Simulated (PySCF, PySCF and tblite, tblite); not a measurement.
**C₆H₁₁+: a path driven as a shift of bonds, and NMR exchange**

How fast is a shift of bonds in C₆H₁₁+ (`C[C+]1CCCC1`), and when do the exchanging lines merge?

Computed with tblite 0.8.0 (tight binding) and PySCF 2.14.0 (DFT, with response routines of our own); each step states its level. Atoms count from 0 throughout.

### Step 1. The starting structure

17 atoms, charge 1, multiplicity 1; geometry from: force field or distance geometry start.

Bonds of the start (Å): C0–C1 1.49, C0–H6 1.09, C0–H7 1.09, C0–H8 1.09, C1–C2 1.49, C1–C5 1.49, C2–C3 1.53, C2–H10 1.09, C2–H9 1.10, C3–C4 1.51, C3–H11 1.10, C3–H12 1.12, C4–C5 1.52, C4–H13 1.08, C4–H14 1.11, C5–H15 1.09, C5–H16 1.10.

### Step 2. GFN2-xTB relaxation, start minimum

What the job is given:

```
{"job": {"xc": "GFN2-xTB", "basis": "xTB", "kind": "relax"}, "charge": 1, "multiplicity": 1}
C      2.164100    -0.105400    -0.665000
C      0.727600    -0.064500    -0.269900
C     -0.217700    -1.181000    -0.534800
C     -1.497200    -0.677400     0.136900
C     -1.427000     0.830800     0.026500
C      0.042500     1.164000     0.224800
H      2.755100     0.558000    -0.030500
H      2.566500    -1.110400    -0.570700
H      2.270200     0.222000    -1.700700
H     -0.383900    -1.283300    -1.612900
H      0.103400    -2.135000    -0.126900
H     -2.403500    -1.101000    -0.311800
H     -1.498900    -0.972200     1.214200
H     -2.066100     1.339200     0.740500
H     -1.746200     1.147700    -0.983800
H      0.334200     2.057600    -0.323000
H      0.270000     1.323000     1.291500
```

Command:

```console
> OMP_NUM_THREADS=1 python ens_run.py task.json out
```

The driver reads the study from task.json and runs its stages one after another.

Output:

```text
step      E/eV     max force
  0    -489.65459    1.714
  1    -489.77406    0.589
  2    -489.81065    0.483
  3    -489.83748    0.387
  4    -489.85106    0.273
  5    -489.85837    0.214
  6    -489.86506    0.180
  7    -489.87022    0.172
  8    -489.87330    0.143
  9    -489.87524    0.131
 10    -489.87659    0.088
 11    -489.87752    0.064
 12    -489.87809    0.055
 13    -489.87848    0.048
 14    -489.87883    0.048
 15    -489.87918    0.046
 16    -489.87947    0.049
 17    -489.87968    0.044
 18    -489.87985    0.035
 19    -489.87998    0.024
 20    -489.88008    0.019
 21    -489.88014    0.021
 22    -489.88020    0.019
 23    -489.88025    0.018
 24    -489.88030    0.016
 25    -489.88034    0.014
 26    -489.88037    0.014
 27    -489.88039    0.013
 28    -489.88041    0.011
 29    -489.88043    0.010
 30    -489.88045    0.009
 31    -489.88046    0.009
 32    -489.88047    0.007
 33    -489.88048    0.008
 34    -489.88048    0.008
 35    -489.88049    0.006
 36    -489.88050    0.007
 37    -489.88051    0.008
 38    -489.88052    0.010
 39    -489.88054    0.013
 40    -489.88057    0.015
 41    -489.88060    0.013
 42    -489.88064    0.013
 43    -489.88066    0.012
 44    -489.88069    0.013
 45    -489.88072    0.016
 46    -489.88075    0.014
 47    -489.88077    0.010
 48    -489.88078    0.006
 49    -489.88079    0.006
 50    -489.88079    0.006
 51    -489.88079    0.004
 52    -489.88080    0.004
 53    -489.88080    0.003
 54    -489.88080    0.003
 55    -489.88080    0.004
 56    -489.88081    0.004
 57    -489.88081    0.004
 58    -489.88081    0.004
 59    -489.88081    0.005
 60    -489.88081    0.006
 61    -489.88082    0.006
 62    -489.88082    0.004
 63    -489.88082    0.003
```

The energy fell by 0.226 eV, and the atoms moved 0.06 Å (root mean square).

### Step 3. Relaxed scan, to the middle

What the job is given:

```
{"job": {"xc": "GFN2-xTB", "basis": "xTB", "coordinate": [["d", [6, 0], 1], ["d", [6, 1], -1]], "kind": "drive"}, "charge": 1, "multiplicity": 1}
C      2.138170    -0.109486    -0.645837
C      0.729130    -0.048027    -0.326899
C     -0.206001    -1.150553    -0.472045
C     -1.524787    -0.677183     0.152255
C     -1.454074     0.845634     0.011420
C      0.044293     1.136392     0.160808
H      2.731913     0.574827    -0.039134
H      2.541956    -1.119808    -0.613032
H      2.263976     0.246209    -1.677372
H     -0.335624    -1.312353    -1.553504
H      0.172599    -2.105382    -0.098445
H     -2.396324    -1.102112    -0.337341
H     -1.555274    -0.963062     1.204247
H     -2.057639     1.363313     0.751342
H     -1.790106     1.156988    -0.978251
H      0.395895     2.077826    -0.266586
H      0.294899     1.198808     1.232729
```

Output:

```text
point  coordinate     E/eV
  0     -0.877     -489.85694
  1     -0.730     -489.76026
  2     -0.576     -489.58997
  3     -0.409     -489.37196
  4     -0.235     -489.14362
  5     -0.054     -488.93327
```

The highest point is number 5, 21.3 kcal/mol above the first.

### Step 4. Relaxed scan, from the middle, back

What the job is given:

```
{"job": {"xc": "GFN2-xTB", "basis": "xTB", "coordinate": [["d", [6, 0], 1], ["d", [6, 1], -1]], "kind": "drive"}, "charge": 1, "multiplicity": 1}
C      2.123413    -0.081888    -0.832987
C      0.787220    -0.033517    -0.398020
C     -0.172847    -1.170374    -0.470023
C     -1.416106    -0.687049     0.281703
C     -1.427792     0.812245    -0.012168
C      0.057328     1.202646     0.016360
H      1.821482    -0.280467     0.375584
H      2.531343    -0.979241    -1.281333
H      2.706610     0.822063    -0.955539
H     -0.417116    -1.307372    -1.529733
H      0.225648    -2.119705    -0.114978
H     -2.319645    -1.184156    -0.058850
H     -1.311019    -0.871201     1.351015
H     -2.015270     1.373669     0.708614
H     -1.837139     0.994738    -1.004864
H      0.294896     2.053619    -0.623052
H      0.341416     1.486972     1.032781
```

Output:

```text
point  coordinate     E/eV
  0     -0.239     -489.14896
  1     -0.364     -489.31256
  2     -0.485     -489.47463
  3     -0.599     -489.61939
  4     -0.710     -489.74170
  5     -0.816     -489.82765
  6     -0.915     -489.87101
  7     -1.014     -489.87442
```

### Step 5. Relaxed scan, from the middle, on

job is that of step 4.

Output:

```text
point  coordinate     E/eV
  0      0.030     -488.84552
  1      0.169     -488.70715
  2      0.309     -488.58156
  3      0.453     -488.47331
  4      0.599     -488.39193
  5      0.739     -488.33457
  6      0.880     -488.29759
  7      1.045     -489.04074
```

The highest point is number 6, 12.6 kcal/mol above the first.

### Step 6. Nudged elastic band, leg 1

What the job is given:

```
{"job": {"xc": "GFN2-xTB", "basis": "xTB", "kind": "neb"}, "charge": 1, "multiplicity": 1}
C      2.136801    -0.111402    -0.634427
C      0.715817    -0.026972    -0.380413
C     -0.198949    -1.154443    -0.427129
C     -1.488402    -0.675958     0.251548
C     -1.486369     0.828746    -0.030047
C      0.005080     1.187170    -0.017414
H      2.626321    -0.420525     0.298951
H      2.384594    -0.894887    -1.351437
H      2.579588     0.840682    -0.920681
H     -0.398004    -1.325687    -1.497978
H      0.215061    -2.096746    -0.062214
H     -2.374475    -1.172826    -0.132898
H     -1.430509    -0.867373     1.323614
H     -2.059437     1.391634     0.701141
H     -1.903434     1.033301    -1.016713
H      0.282402     2.059482    -0.614806
H      0.323380     1.443182     1.005207
```

Output:

```text
image   E - E0 / eV
  0       0.0000
  1       0.9011
  2       1.5925
  3       1.2331
  4       0.9564
  5       0.7653
  6       0.6937
```

The highest point is number 2, 36.7 kcal/mol above the first.

### Step 7. Saddle search, leg 1

What the job is given:

```
{"job": {"xc": "GFN2-xTB", "basis": "xTB", "kind": "saddle"}, "charge": 1, "multiplicity": 1}
C      2.036553    -0.035471    -0.796548
C      0.938306    -0.031145     0.055525
C     -0.121035    -1.209317    -0.270610
C     -1.339933    -0.696717     0.460896
C     -1.340284     0.812772     0.198662
C      0.128418     1.229817     0.323417
H      1.267830    -0.480344     1.011410
H      2.591992    -0.946443    -0.980995
H      2.351410     0.841686    -1.347887
H     -0.278546    -1.208275    -1.347931
H      0.226474    -2.187077     0.048759
H     -2.240852    -1.171996     0.073918
H     -1.264120    -0.900983     1.529097
H     -1.984790     1.348684     0.889885
H     -1.693727     1.005025    -0.814135
H      0.380348     2.035424    -0.364498
H      0.341954     1.594362     1.331033
```

Output:

```text
step      E/eV     max force
  0    -488.28836   0.0362
  1    -488.28700   0.0844
  2    -488.28829   0.0364
  3    -488.28781   0.0185
  4    -488.28705   0.0439
  5    -488.28751   0.0137
  6    -488.28711   0.0110
  7    -488.28700   0.0155
  8    -488.28700   0.0028
lowest wavenumbers (cm-1): -204.4 86.4 259.9 314.7 433.0 520.4
```

Point group C1; 1 imaginary mode, 204i cm⁻¹, carried by H8, C1, C0. Steps downhill from it reached both ends.

### Step 8. DFT refinement, start: PBE0-D3(BJ)/def2-SVP

What the job is given:

```
{"job": {"xc": "PBE0", "basis": "def2-SVP", "kind": "refine"}, "charge": 1, "multiplicity": 1}
C      2.136801    -0.111402    -0.634427
C      0.715817    -0.026972    -0.380413
C     -0.198949    -1.154443    -0.427129
C     -1.488402    -0.675958     0.251548
C     -1.486369     0.828746    -0.030047
C      0.005080     1.187170    -0.017414
H      2.626321    -0.420525     0.298951
H      2.384594    -0.894887    -1.351437
H      2.579588     0.840682    -0.920681
H     -0.398004    -1.325687    -1.497978
H      0.215061    -2.096746    -0.062214
H     -2.374475    -1.172826    -0.132898
H     -1.430509    -0.867373     1.323614
H     -2.059437     1.391634     0.701141
H     -1.903434     1.033301    -1.016713
H      0.282402     2.059482    -0.614806
H      0.323380     1.443182     1.005207
```

Output:

```text
step      E/eV     max force
  0     -6381.86869   0.9052
  1     -6381.94347   0.2246
  2     -6381.94498   0.0901
  3     -6381.94586   0.1271
  4     -6381.94590   0.0805
  5     -6381.94634   0.0404
  6     -6381.94647   0.0320
  7     -6381.94653   0.0114
```

It took 90 s on 1 thread of Arm Neoverse V1, shared host; peak memory 0.63 GiB.

The energy fell by 0.078 eV, and the atoms moved 0.06 Å (root mean square).

DFT refinement, saddle of leg 1: PBE0-D3(BJ)/def2-SVP:

What the job is given:

```
{"job": {"xc": "PBE0", "basis": "def2-SVP", "kind": "refine"}, "charge": 1, "multiplicity": 1}
C      2.003240    -0.032242    -0.819493
C      0.954474    -0.035677     0.093656
C     -0.117536    -1.215595    -0.262478
C     -1.338855    -0.687886     0.452991
C     -1.328598     0.818321     0.179816
C      0.137091     1.222178     0.356778
H      1.298965    -0.494257     1.035412
H      2.617027    -0.911129    -0.971172
H      2.224720     0.823460    -1.446220
H     -0.262104    -1.218910    -1.340880
H      0.224727    -2.190433     0.070125
H     -2.237031    -1.163480     0.057576
H     -1.275236    -0.882952     1.523732
H     -1.994148     1.364212     0.842931
H     -1.644678     1.003930    -0.846573
H      0.414180     2.041187    -0.305091
H      0.323761     1.559273     1.378890
```

Output:

```text
step      E/eV     max force
  0     -6380.30533   0.7913
  1     -6380.34266   0.2752
  2     -6380.33505   0.1702
  3     -6380.31577   0.5174
  4     -6380.33143   0.1467
  5     -6380.32501   0.1269
  6     -6380.32234   0.2568
  7     -6380.32521   0.0998
  8     -6380.32687   0.1723
  9     -6380.32657   0.0629
 10     -6380.32779   0.0210
 11     -6380.32873   0.0481
 12     -6380.32824   0.0206
 13     -6380.32874   0.0481
 14     -6380.32848   0.0068
```

Wall time 3 min (1 thread of Arm Neoverse V1, shared host); peak memory 0.63 GiB.


### Step 9. DFT refinement, end: PBE0-D3(BJ)/def2-SVP

What the job is given:

```
{"job": {"xc": "PBE0", "basis": "def2-SVP", "kind": "refine"}, "charge": 1, "multiplicity": 1}
C      1.134005    -0.341672    -1.168498
C      1.286856     0.332792     0.078094
C      0.126790    -1.277700    -0.373072
C     -1.239095    -0.616326    -0.250104
C     -1.083949     0.911171    -0.122896
C      0.237380     1.193128     0.594063
H      2.154491     0.125440     0.695453
H      2.004741    -0.871863    -1.539551
H      0.594654     0.161122    -1.963631
H      0.107638    -2.195723    -0.966317
H      0.512292    -1.589057     0.606352
H     -1.847565    -0.838906    -1.126407
H     -1.756331    -1.010712     0.624184
H     -1.914834     1.342266     0.431331
H     -1.085148     1.369458    -1.111218
H      0.542073     2.232022     0.404507
H      0.155464     1.111937     1.682013
```

Output:

```text
step      E/eV     max force
  0     -6381.25523   0.7491
  1     -6381.32172   0.2710
  2     -6381.32759   0.1713
  3     -6381.32784   0.1207
  4     -6381.32849   0.0388
  5     -6381.32849   0.0319
  6     -6381.32855   0.0050
```

It took 86 s on 1 thread of Arm Neoverse V1, shared host; peak memory 0.6 GiB.

The energy fell by 0.073 eV, and the atoms moved 0.07 Å (root mean square).

### Step 10. Shieldings, start: PBE0/pcSseg-1 in dichloromethane

What the job is given:

```
{"job": {"kind": "nmr", "xc": "PBE0", "basis": "pcSseg-1", "solvent": "dichloromethane", "pop": false}, "charge": 1, "multiplicity": 1}
C      2.139117    -0.109069    -0.657203
C      0.712292    -0.023994    -0.391424
C     -0.206584    -1.154375    -0.400639
C     -1.491143    -0.670292     0.276304
C     -1.500985     0.824446    -0.051113
C     -0.013610     1.190000    -0.030422
H      2.596564    -0.359425     0.326028
H      2.396061    -0.952271    -1.315879
H      2.585604     0.836469    -0.992174
H     -0.378212    -1.233455    -1.507595
H      0.231668    -2.125688    -0.120761
H     -2.381938    -1.205314    -0.076147
H     -1.415441    -0.838002     1.363045
H     -2.093786     1.425616     0.649706
H     -1.905706     1.003957    -1.060414
H      0.326565     2.103007    -0.545174
H      0.328998     1.325768     1.028167
```

Output:

```text
coarse grid: 13336 points
cycle   1  E = -234.6623507269  dE =  8.269e-01  |g| = 3.650e-01  |ddm| = 3.493e+00
cycle   2  E = -234.6532240242  dE =  9.127e-03  |g| = 4.241e-01  |ddm| = 6.225e-01
cycle   3  E = -234.6958252281  dE = -4.260e-02  |g| = 3.687e-02  |ddm| = 3.175e-01
cycle   4  E = -234.6960959247  dE = -2.707e-04  |g| = 1.779e-02  |ddm| = 4.329e-02
cycle   5  E = -234.6961786202  dE = -8.270e-05  |g| = 2.836e-03  |ddm| = 1.671e-02
cycle   6  E = -234.6961804663  dE = -1.846e-06  |g| = 5.176e-04  |ddm| = 3.112e-03
final grid: 126344 points
cycle   7  E = -234.7311492038  dE = -3.616e-05  |g| = 7.099e-03  |ddm| = 3.185e-02
cycle   8  E = -234.7311461652  dE =  3.039e-06  |g| = 8.018e-03  |ddm| = 1.268e-02
cycle   9  E = -234.7311627084  dE = -1.654e-05  |g| = 4.773e-04  |ddm| = 6.837e-03
cycle  10  E = -234.7311627552  dE = -4.680e-08  |g| = 1.559e-04  |ddm| = 4.720e-04
cycle  11  E = -234.7311627610  dE = -5.783e-09  |g| = 2.279e-05  |ddm| = 1.299e-04
cycle  12  E = -234.7311627611  dE = -1.135e-10  |g| = 5.888e-06  |ddm| = 2.407e-05
converged SCF energy = -234.7311627611

GIAO shielding tensors (ppm)
atom      isotropic    diamagn.    paramagn.     s11        s22        s33       span
  0 C      144.488     247.784    -103.297    106.366    160.727    166.370     60.005
  1 C     -158.324     267.779    -426.103   -320.200   -288.774    134.004    454.203
  2 C      115.820     252.011    -136.191     85.735    122.209    139.516     53.781
  3 C      155.354     249.082     -93.728    127.241    165.854    172.965     45.724
  4 C      155.688     249.049     -93.361    127.437    166.279    173.347     45.911
  5 C      118.462     252.272    -133.810     90.171    122.726    142.489     52.319
  6 H       27.738      26.487       1.251     24.455     25.463     33.296      8.841
  7 H       27.085      27.035       0.050     23.242     26.772     31.240      7.997
  8 H       27.172      27.298      -0.126     23.279     26.943     31.294      8.016
  9 H       27.881      28.756      -0.875     22.762     27.109     33.772     11.010
 10 H       26.714      29.789      -3.075     22.882     26.444     30.815      7.933
 11 H       28.645      28.740      -0.095     24.189     26.242     35.504     11.315
 12 H       29.179      30.318      -1.139     24.766     27.198     35.574     10.808
 13 H       28.680      28.833      -0.153     24.171     26.295     35.575     11.404
 14 H       29.110      29.843      -0.733     24.632     27.193     35.505     10.873
 15 H       26.804      29.447      -2.643     22.655     26.503     31.255      8.600
 16 H       27.701      29.546      -1.845     22.754     26.999     33.349     10.594
```

Wall time 18 s (1 thread of Arm Neoverse V1, shared host); peak memory 0.87 GiB.

Key values: HOMO -10.11 eV, LUMO -3.91 eV.

### Step 11. Shieldings, saddle of leg 1: PBE0/pcSseg-1 in dichloromethane

What the job is given:

```
{"job": {"kind": "nmr", "xc": "PBE0", "basis": "pcSseg-1", "solvent": "dichloromethane", "pop": false}, "charge": 1, "multiplicity": 1}
C      2.054201    -0.026638    -0.794828
C      0.911283    -0.022698     0.004983
C     -0.153429    -1.220460    -0.278289
C     -1.359427    -0.686982     0.472853
C     -1.362392     0.814483     0.194899
C      0.107704     1.236151     0.311590
H      1.372594    -0.506814     0.918709
H      2.620359    -0.957017    -0.943585
H      2.454654     0.878192    -1.277030
H     -0.324142    -1.242577    -1.364145
H      0.223351    -2.197174     0.050841
H     -2.275527    -1.191460     0.129335
H     -1.249135    -0.888745     1.550792
H     -2.015691     1.374534     0.876663
H     -1.726705     1.000585    -0.827964
H      0.372569     2.067734    -0.358335
H      0.349732     1.568887     1.333513
```

Output:

```text
coarse grid: 13336 points
cycle   1  E = -234.6043931044  dE =  7.522e-01  |g| = 3.381e-01  |ddm| = 3.487e+00
cycle   2  E = -234.5781103850  dE =  2.628e-02  |g| = 4.727e-01  |ddm| = 7.085e-01
cycle   3  E = -234.6371780159  dE = -5.907e-02  |g| = 6.745e-02  |ddm| = 4.049e-01
cycle   4  E = -234.6380739190  dE = -8.959e-04  |g| = 3.033e-02  |ddm| = 7.257e-02
cycle   5  E = -234.6382959534  dE = -2.220e-04  |g| = 4.726e-03  |ddm| = 2.440e-02
cycle   6  E = -234.6383011731  dE = -5.220e-06  |g| = 5.473e-04  |ddm| = 4.165e-03
final grid: 126344 points
cycle   7  E = -234.6761155147  dE = -3.494e-05  |g| = 7.442e-03  |ddm| = 2.926e-02
cycle   8  E = -234.6761095773  dE =  5.937e-06  |g| = 9.019e-03  |ddm| = 1.340e-02
cycle   9  E = -234.6761301222  dE = -2.054e-05  |g| = 1.140e-03  |ddm| = 7.445e-03
cycle  10  E = -234.6761304425  dE = -3.202e-07  |g| = 2.525e-04  |ddm| = 9.998e-04
cycle  11  E = -234.6761304591  dE = -1.659e-08  |g| = 4.943e-05  |ddm| = 2.139e-04
cycle  12  E = -234.6761304596  dE = -5.252e-10  |g| = 1.902e-05  |ddm| = 5.202e-05
converged SCF energy = -234.6761304596

GIAO shielding tensors (ppm)
atom      isotropic    diamagn.    paramagn.     s11        s22        s33       span
  0 C     -133.769     252.617    -386.386   -343.988   -205.329    148.011    491.999
  1 C       80.211     258.428    -178.218      6.522     86.685    147.425    140.903
  2 C      123.621     248.973    -125.352     69.598    140.737    160.528     90.930
  3 C      149.809     248.151     -98.342    127.410    156.462    165.554     38.143
  4 C      154.332     248.194     -93.862    130.660    163.020    169.317     38.657
  5 C      149.714     246.423     -96.708    128.823    150.719    169.601     40.778
  6 H       24.887      28.971      -4.084     19.979     24.381     30.302     10.324
  7 H       18.747      26.569      -7.823      7.051     22.116     27.074     20.023
  8 H       18.906      27.063      -8.157      7.904     21.828     26.988     19.084
  9 H       28.125      30.379      -2.254     23.996     26.724     33.654      9.658
 10 H       27.350      29.548      -2.198     23.287     25.410     33.354     10.067
 11 H       28.870      28.460       0.410     24.450     26.210     35.950     11.500
 12 H       29.087      29.900      -0.812     24.552     27.255     35.454     10.902
 13 H       29.103      28.682       0.421     24.498     26.467     36.344     11.846
 14 H       29.282      29.980      -0.698     24.546     27.513     35.787     11.241
 15 H       28.414      29.959      -1.545     24.141     25.858     35.244     11.103
 16 H       28.933      29.193      -0.261     24.914     26.422     35.462     10.548
```

Run time: 17 s. Hardware: 1 thread of Arm Neoverse V1, shared host; peak memory 0.85 GiB.

Key values: HOMO -9.85 eV, LUMO -4.87 eV.

(Continued in part 2 of 2.)
